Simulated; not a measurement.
Compounds of Si with 4 ligands, in which F is traded for OH. Quantity: electronic atomisation energy to ground-state atoms, in kcal/mol. Geometries: B3LYP-D3(BJ)/def2-TZVP minima from the program, one conformer each, not searched for the lowest. Cores are frozen in the correlated levels unless marked. UHF or UKS for open shells. Spin-orbit coupling is left out. No relativistic terms. CBS(X,Y): correlation extrapolated as X^-3; Hartree-Fock from the larger set. The bracket is a focal-point correction in the basis named. The first level has limits of its own: it lacks core correlation, which all-electron functionals hold.

| n(OH) | species (SMILES) | RI-MP2/CBS(aug-cc-pV(T+d)Z,aug-cc-pV(Q+d)Z)+[CCSD(T)-MP2]/aug-cc-pV(T+d)Z | PBE/def2-TZVPD | r2SCAN-D4/def2-TZVPD (unnamed code + dftd4) |
|---|---|---|---|---|
| 0 | F[Si](F)(F)F | 576.3 | 569.1 | 567.9 |
| 1 | O[Si](F)(F)F | 659.8 | 653.1 | 650.8 |
| 2 | O[Si](O)(F)F | ? | ? | ? |
| 3 | O[Si](O)(O)F | 824.5 | 818.6 | 813.9 |
| 4 | O[Si](O)(O)O | 904.6 | 899.2 | 893.3 |

Fit a straight line through the known rows at each level by least squares, predict the withheld row (n(OH) = 2), and compare with the run.


- The known rows have mean n(OH) = 2 and Σ(n(OH) - mean)² = 10.
- RI-MP2/CBS(aug-cc-pV(T+d)Z,aug-cc-pV(Q+d)Z)+[CCSD(T)-MP2]/aug-cc-pV(T+d)Z: mean 741.300, Σ(n(OH) - mean)(y - mean) = 821.300, slope 82.130 kcal/mol a step; the line gives 741.300 + (82.130)×(2 - 2) = 741.3; the run gives 742.7, +1.4 from the line, whose largest residual on the known rows is 1.1.
- PBE/def2-TZVPD: mean 735.000, Σ(n(OH) - mean)(y - mean) = 825.700, slope 82.570 kcal/mol a step; the line gives 735.000 + (82.570)×(2 - 2) = 735.0; the run gives 736.3, +1.3 from the line, whose largest residual on the known rows is 1.0.
- r2SCAN-D4/def2-TZVPD: mean 731.475, Σ(n(OH) - mean)(y - mean) = 813.900, slope 81.390 kcal/mol a step; the line gives 731.475 + (81.390)×(2 - 2) = 731.5; the run gives 732.8, +1.3 from the line, whose largest residual on the known rows is 1.0.
- PBE minus the first level along the series: -7.2, -6.7, -6.4, -5.9, -5.4 kcal/mol.
